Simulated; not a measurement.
Molecule: 3,3,3-trifluoroprop-1-ene, C3H3F3, charge 0, multiplicity 1. 
Coordinates optimised at B3LYP-D3(BJ)/def2-TZVP:
```xyz
9

C      2.0913    -0.0935    -0.2724
C      0.9113    -0.6893    -0.2866
C     -0.3683     0.0074     0.0456
F     -0.2004     1.3036     0.3612
F     -0.9862    -0.5842     1.0928
F     -1.2336    -0.0445    -0.9922
H      2.9913    -0.6393    -0.5204
H      2.1956     0.9516    -0.0142
H      0.7883    -1.7342    -0.5425
```
Charge 0, spin multiplicity 1.


Quantity: enthalpy of formation at 298 K (from the atomisation energy, B3LYP-D3(BJ)/def2-TZVP harmonic zero-point and thermal terms from the program, and the atoms' enthalpies of formation in the G2/97 table; no spin-orbit terms, and no core term in the frozen-core levels), in kcal/mol. Valence correlation only, unless marked. UHF or UKS for open shells. Spin-orbit coupling is left out. Non-relativistic. The coupled-cluster limit lacks core correlation, which all-electron functionals hold. Basis-set limits of correlation are two-point, X^-3; Hartree-Fock from the larger set.

Measured: -146.8 kcal/mol (CRC Handbook, as tabulated in the package chemicals); it holds spin-orbit and relativistic effects, and any other conformers, which these rows lack, and core correlation, which the frozen-core levels lack. This is an older compilation, not checked against later work.

```json
[
 {"level": "HF/cc-pVDZ", "program": "unnamed code", "enthalpy of formation at 298 K (kcal/mol)": "128.3", "error against measurement": "275.1"},
 {"level": "HF/aug-cc-pVTZ", "program": "unnamed code", "enthalpy of formation at 298 K (kcal/mol)": "110.7", "error against measurement": "257.5"},
 {"level": "r2SCANh/def2-TZVPD", "program": "unnamed code", "enthalpy of formation at 298 K (kcal/mol)": "-144.9", "error against measurement": "1.9"},
 {"level": "HSE06-D4/def2-TZVPD", "program": "unnamed code + dftd4", "enthalpy of formation at 298 K (kcal/mol)": "-157.7", "error against measurement": "-10.9"},
 {"level": "RPA@PBE/cc-pVQZ", "program": "unnamed code", "enthalpy of formation at 298 K (kcal/mol)": "-81.0", "error against measurement": "65.8"},
 {"level": "MP2/aug-cc-pVDZ", "program": "unnamed code", "enthalpy of formation at 298 K (kcal/mol)": "-119.7", "error against measurement": "27.1"},
 {"level": "SCS-MP2/aug-cc-pVDZ", "program": "unnamed code", "enthalpy of formation at 298 K (kcal/mol)": "-101.4", "error against measurement": "45.4"},
 {"level": "CCSD/aug-cc-pVTZ", "program": "unnamed code", "enthalpy of formation at 298 K (kcal/mol)": "-113.3", "error against measurement": "33.5"},
 {"level": "CCSD(T)/aug-cc-pVTZ", "program": "unnamed code", "enthalpy of formation at 298 K (kcal/mol)": "-131.5", "error against measurement": "15.3"},
 {"level": "CCSD(T)/CBS(aug-cc-pVTZ,aug-cc-pVQZ)", "program": "unnamed code", "enthalpy of formation at 298 K (kcal/mol)": "-150.4", "error against measurement": "-3.6"}
]
```
